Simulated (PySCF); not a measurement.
An unknown gives this computed stick spectrum. The calculation used PySCF 2.14.0, density-fitted response routines, TDDFT CAM-B3LYP/def2-SVPD, vertical, gas phase, core orbitals frozen in the response. Geometries: PBE0-D3(BJ)/def2-SVP, one conformer each.

| state | λ (nm) | f |
| --- | --- | --- |
| S1 | 174.6 | 0.0096 |
| S2 | 158.5 | 0.032 |
| S3 | 155.7 | 0.025 |
| S4 | 153.0 | 0.0020 |
| S5 | 145.3 | 0.0009 |
| S6 | 143.7 | 0.0040 |

**Question.** Which candidate is it? All have the formula C5H10O.
A. `CC(=O)C(C)C`
B. `C=COC(C)C`
C. `C[C@H]1CCOC1`

**Answer.** C. Its S1, at 7.10 eV, is the highest among the candidates; the nearest of the others has S1 at 6.49 eV. S1 is HOMO→LUMO (64%), HOMO→LUMO+1 (26%). Löwdin shares by element: HOMO oxygen 57%, carbon 19% or more, hydrogen 6% or more (atoms not listed hold the other 17%); LUMO carbon 42% or more (atoms not listed hold the other 58%). At the same level the other candidates give, for their lowest levels:
- `C=COC(C)C`: 191 nm (f 0.032); 182 nm (f 0.131); 177 nm (f 0.120); 167 nm (f 0.012); 158 nm (f 0.033); T1 4.32 eV; HOMO -7.95, LUMO 1.37 eV
- `CC(=O)C(C)C`: 278 nm (f 0.000); 178 nm (f 0.016); 155 nm (f 0.011); 154 nm (f 0.003); 151 nm (f 0.051); T1 3.89 eV; HOMO -8.65, LUMO 0.69 eV
Triplets come from the Tamm–Dancoff approximation.

Cost: 3 timed runs behind this (TDDFT CAM-B3LYP/def2-SVPD; inputs of 16 atoms) took 46 to 75 s of wall time each, on one thread of Arm Neoverse V2 (where recorded). Some hosts were shared, so the times are rough.
